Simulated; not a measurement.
Basis-set extrapolation for C$_{4}$H$_{10}$S, SMILES `CCC(C)S` (PBE0-D4/def2-TZVP geometry, frozen core, the Gaussian-basis code of the program). Multiplicity 1, RHF reference.

```tsv
	def2-TZVPP	def2-QZVPP
HF	-554.898404	-554.917236
MP2 correlation	-0.890762	-0.950619
CCSD(T) correlation	-0.992013	not run
```

Energies in hartree. Use E(X) = E(∞) + A·exp(−7.88·√X) for Hartree–Fock and E(X) = E(∞) + B·X^(−2.97) for correlation, with X = 3 and 4, and add CCSD(T) minus MP2 of the smaller set to the MP2 limit.

Task: What is the CCSD(T) energy at the basis-set limit?

Result: HF limit: -554.917236 + (-0.018832) × 0.13774 = -554.91983. MP2 limit: -0.950619 + (-0.059857) × 0.74074 = -0.99496. Higher-order term: -0.992013 − (-0.890762) = -0.10125. Total: -556.01604 hartree, 3.42 eV below CCSD(T)/def2-TZVPP.

Wall time of a run on this molecule: PBE0-D4/def2-TZVP relaxation, 20 s. It ran on one NVIDIA H100 GPU, with 2 threads of AMD EPYC 7R13. Shared host and GPU; development build.
